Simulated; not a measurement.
Solid chlorine was calculated with RPBE (PAW).

Run with plane-wave cutoff 520 eV, 10×10×4 k mesh (along the axes of the cell as run), Fermi–Dirac smearing 0.01 eV, scalar-relativistic PAW data made under PBE.

Response to compression and expansion:

Shape and atoms are relaxed at each volume.

```
V (Å³/atom)  P (GPa)  direct gap at Γ (eV)  smallest gap on the k mesh (eV)  c (Å)
-----------  -------  --------------------  -------------------------------  -----
48.404          0.04                 2.693                            2.649  9.113
49.413          0.02                 2.696                            2.654  9.155
50.421          0.00                 2.710                            2.662  9.149
51.429         -0.01                 2.699                            2.661  9.213
52.438         -0.03                 2.707                            2.667  9.235
```

The gap hardly changes over these volumes. Its unevenness of about 0.01 eV, like the small dip in c, is within the scatter of relaxing the shape of so soft a cell, and isn't a physical trend.

Note: RPBE has no dispersion term and hardly binds the Cl₂ molecules to each other. The cell (Cmce) swelled from 28.9 Å³/atom at the start to 50.4 Å³/atom on relaxation, so all these volumes are far above that of real solid chlorine.
